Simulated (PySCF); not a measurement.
## Calibrating a computed adiabatic electron affinity

These are calculated values, ωB97X-D3(BJ)/ma-def2-TZVP in PySCF (grid level 2) at geometries from PBE0-D3(BJ)/ma-def2-SVP. The prefix ma- adds one diffuse s and one diffuse p function on all atoms but H. ωB97X-D3(BJ) is ωB97X-V with D3(BJ) in place of VV10. Zero-point energies come from unscaled PBE0-D3(BJ)/ma-def2-SVP harmonic frequencies.

```json
{"molecule": "`[CH2]C(=C)C` (C4H7•, doublet)", "computed / eV": "0.45", "measured / eV": "0.51"}
{"molecule": "2-chloroacrylonitrile, `C=C(Cl)C#N` (C3H2ClN)", "computed / eV": "0.48", "measured / eV": "4.50"}
{"molecule": "diphosphorus, `P#P` (P2)", "computed / eV": "0.72", "measured / eV": "?"}
{"molecule": "phosphanylidenephosphane, `P=P` (H2P2)", "computed / eV": "1.21", "measured / eV": "1.02"}
{"molecule": "phosphino, `[PH2]` (PH2•, doublet)", "computed / eV": "1.25", "measured / eV": "1.29"}
{"molecule": "`F[C](F)F` (CF3•, doublet)", "computed / eV": "1.80", "measured / eV": "1.82"}
```

**Question.** Fit a straight line to the complete rows and predict the measured value of diphosphorus, `P#P` (P2).

**Answer.** measured = 2.599 − 0.7431·computed (5 points, rms 1.35 eV, correlation -0.272). At 0.72 this gives 2.06 eV; the measured value is 0.59 eV, so the fit is off by 1.47. The points scatter widely, so the line says little.

Measured values: NIST Chemistry WebBook, evaluated or the median of agreeing entries.

2-chloroacrylonitrile: the gap is larger than usual, and may come from another state, site, conformer or species, from an onset or band maximum that doesn't mark the energy named, from the functional or basis, or from an outlying measurement.

(diphosphorus) Structures, frequencies and single points took 33 s of wall time on 1 thread of Arm Neoverse V2 (shared host), launched as `OMP_NUM_THREADS=1 python redox_run.py task.json out`.
